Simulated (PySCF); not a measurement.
Species: C$_{2}$H$_{4}$N, charge -1, multiplicity 1. It need not be the lowest isomer of its formula. Whether it binds its extra electron was not tested at this geometry. SMILES: C1C[N-]1
Geometry: optimised at B3LYP-D3(BJ)/def2-TZVP (unnamed code).

Dispersion corrections to the total energy (kcal/mol) from the dftd3 and dftd4 libraries through PySCF: D3(BJ) without and D4 with the three-body term, each with the damping fitted for the functional named.

```json
[
 {"functional": "B2GP-PLYP", "D3(BJ)": "-1.06", "D4": "-1.02"},
 {"functional": "BHLYP", "D3(BJ)": "-2.63", "D4": "___"},
 {"functional": "HF", "D3(BJ)": "-20.38", "D4": "-11.29"},
 {"functional": "PBE0", "D3(BJ)": "___", "D4": "-2.10"},
 {"functional": "LC-wPBE", "D3(BJ)": "-1.76", "D4": "-2.83"},
 {"functional": "HSE06", "D3(BJ)": "___", "D4": "-1.91"},
 {"functional": "B3LYP", "D3(BJ)": "-3.51", "D4": "-4.14"}
]
```

Task: Complete the blanks.

Result: 
- BHLYP, D4: -2.67
- PBE0, D3(BJ): -1.69
- HSE06, D3(BJ): -1.15
